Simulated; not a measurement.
Input:

```yaml
crystal:
  periodic: [false, false, false]
  atoms:
    - { symbol: B, position_ang: [-0.002804, 0.387319, -0.42008] }
    - { symbol: Cl, position_ang: [-0.026311, 0.028508, 2.623669] }
    - { symbol: F, position_ang: [1.142058, -0.168001, -0.722396] }
    - { symbol: H, position_ang: [-1.018003, -0.183548, -0.68539] }
    - { symbol: H, position_ang: [0.022343, 1.472049, 0.079668] }
    - { symbol: H, position_ang: [0.121618, 1.133872, 1.91583] }
basis:
  gaussian: { orbitals: def2-SVP }
hamiltonian:
  xc: hf
relax:
  f_tol: 0.03
  max_steps: 50
output:
  orbitals: {}
```

Command:

```bash
$ dft run input.yaml --threads 1 --pin off --max-ram 2048MiB --backend cpu --events-out ev --progress --plain --runs-dir out
```

Hardware: 1 thread of Arm Neoverse V1, on a shared host.

Roughly how long does this run take, and how much memory?

44 s, with a peak of 0.11 GiB, for 48 ionic steps.
